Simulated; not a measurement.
`NPNCF` at its PBE0-D4/def2-TZVP geometry, where that method's forces vanish. The species carries charge 0 and has multiplicity 1.

```xyz
11

N    -1.6150   -1.1162   -0.0302
P    -1.3296    0.4870   -0.4811
N     0.3536    0.7564   -0.6768
C     1.3145    0.5030    0.3107
F     1.5373   -0.8705    0.5220
H    -1.8698   -1.7319   -0.7862
H    -0.9968   -1.5711    0.6263
H    -1.3470    1.0265    0.8306
H     0.6911    0.6890   -1.6248
H     0.9772    0.9015    1.2709
H     2.2845    0.9262    0.0386
```

What forces (eV/Å) does ωB97M-V/def2-TZVPP give on these atoms? (Best estimate.)

The program gave:
```
N1   0.052 -0.101  0.021
P2  -0.083  0.151  0.078
N3  -0.083 -0.022 -0.196
C4   0.186  0.259  0.190
F5  -0.004 -0.186  0.010
H6   0.010  0.010  0.034
H7  -0.028  0.012 -0.027
H8   0.012 -0.051 -0.100
H9  -0.001  0.012  0.040
H10  0.032 -0.037 -0.080
H11 -0.093 -0.045  0.030
```

Wall-clock times of runs on this molecule (11 atoms): PBE0-D4/def2-TZVPP single point, 1.1 s; PBE0-D4/def2-TZVP vibrational analysis, 57 s. They ran on 4 threads of AMD EPYC 9R45. The hosts were shared with other jobs. The program was a development build.
